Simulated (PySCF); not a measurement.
**BH2F (SMILES [H]B([H])F): PBE0/STO-6G**

Aim: the vertical ionisation energy of BH2F at PBE0/STO-6G, from 2 runs. 

Program for the calculation: PySCF 2.14.0.

9 further runs of the same task are left out: 9 set aside as unsound or not needed.

## Step 1: Starting point

BH2F: 4 atoms, total charge 0, spin state singlet. SMILES: `[H]B([H])F`. Geometry: relaxed at GFN2-xTB.

Bond lengths: B1–F4 1.306 Å, B1–H2 1.171 Å, B1–H3 1.171 Å. Angles: H2–B1–F4 117.3°, H3–B1–F4 117.3°, H2–B1–H3 125.4°.

## Step 2: The energy at PBE0/STO-6G

Contents of geometry.xyz:

```xyz
4
BFH2
B      0.029990     0.049200     0.000600
H      1.198420    -0.033970     0.015630
H     -0.578270     1.050180    -0.019450
F     -0.650140    -1.065400     0.003230
```

Contents of run.py:

```python
from pyscf import gto, dft

system = gto.M(
    atom='geometry.xyz',
    verbose=3,
    basis='sto-6g',
    spin=0,
    charge=0,
    max_memory=1860,
)

myscf = dft.RKS(system)
myscf.xc = 'pbe0'
myscf.conv_tol = 1e-10
myscf.grids.level = 5
myscf.kernel()
if not myscf.converged:
    myscf = myscf.newton().run(myscf.mo_coeff, myscf.mo_occ)

etot = myscf.e_tot
print(f'total energy: {etot:.8f} hartree')
```

Started as:

```
$ OMP_NUM_THREADS=1 python run.py
```

The program printed:

```text
converged SCF energy = -125.23021035002
total energy: -125.23021035 hartree
```

Wall time 1.6 s (1 thread of Intel Xeon Platinum 8488C (Sapphire Rapids), shared host); peak memory 0.17 GiB.

## Step 3: The doublet cation at the same level

Contents of run.py:

```python
from pyscf import gto, dft

mol = gto.M(
    atom=[
    ('B', (0.029990, 0.049200, 0.000600)),
    ('H', (1.198420, -0.033970, 0.015630)),
    ('H', (-0.578270, 1.050180, -0.019450)),
    ('F', (-0.650140, -1.065400, 0.003230)),
],
    max_memory=1860,
    spin=1,
    basis='sto-6g',
    charge=1,
    verbose=3,
)

myscf = dft.UKS(mol, xc='pbe0')
myscf.grids.level = 5
myscf.conv_tol = 1e-10
myscf.kernel()
if not myscf.converged:
    myscf = myscf.newton().run(myscf.mo_coeff, myscf.mo_occ)

e_final = myscf.e_tot
print('E = %.10f Eh' % e_final)
```

Started as:

```
$ OMP_NUM_THREADS=1 python run.py
```

The program printed:

```text
converged SCF energy = -124.835848199282  <S^2> = 0.75439  2S+1 = 2.0043852
E = -124.8358481993 Eh
```

Run time: 2.6 s. Hardware: 1 thread of Intel Xeon Platinum 8488C (Sapphire Rapids), shared host; peak memory 0.18 GiB.

## Step 4: Outcome

At PBE0/STO-6G:

| quantity | value |
| --- | --- |
| singlet BH2F: total energy | -125.23021 Eh |
| singlet BH2F: dipole moment | 0.27 D |
| singlet BH2F: HOMO energy | -6.65 eV |
| singlet BH2F: LUMO energy | 2.29 eV |
| singlet BH2F: HOMO–LUMO gap | 8.94 eV |
| doublet cation: total energy | -124.83585 Eh |
| doublet cation: HOMO energy (highest over α and β) | -19.20 eV |
| doublet cation: LUMO energy (lowest over α and β) | -14.75 eV |
| doublet cation: ⟨S²⟩ | 0.754 |
| vertical ionisation energy (to the doublet cation) | 10.731 eV |

In words: Removing an electron at fixed nuclei costs 10.73 eV (1035 kJ/mol). The negative HOMO energy of the first species, 6.65 eV, lies 4.08 eV below that difference. In a minimal basis such a difference can be off by several eV, whatever the method. Mulliken charges (doublet cation) run from +0.19 on H2 to +0.42 on B1; they depend strongly on the basis.
